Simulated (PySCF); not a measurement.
Input file for PySCF: R-B3LYP/6-31G* on C2H6 (SMILES CC), a point of a bond scan (R = 1.221 Å).

```python
from pyscf import gto, scf, dft, mp
from pyscf.data.elements import chemcore

mol = gto.M(
    atom='''
    C    -0.75865626    0.08123672   -0.01306026
    C     0.45519376   -0.04874203    0.00783616
    H    -1.21870224   -0.60097645   -0.73077537
    H    -1.04441455    1.09685832   -0.29417772
    H    -1.19697452   -0.12537619    0.96538764
    H     0.74095205   -1.06436363    0.28895362
    H     0.91523974    0.63347114    0.72555127
    H     0.89351202    0.15787088   -0.97061174
    ''',
    basis='6-31g*',
    cart=True,
    charge=0, spin=0, verbose=3, max_memory=1800)
mf = dft.RKS(mol, xc='b3lyp')
mf.conv_tol = 1e-8
mf.max_cycle = 100
mf.kernel()
if not mf.converged:
    mf = mf.newton().run(mf.mo_coeff, mf.mo_occ)
```

It printed:

```
converged SCF energy = -79.7413558485708
```

The run converged.

Cost: about 0.7 core-seconds (a rough figure).
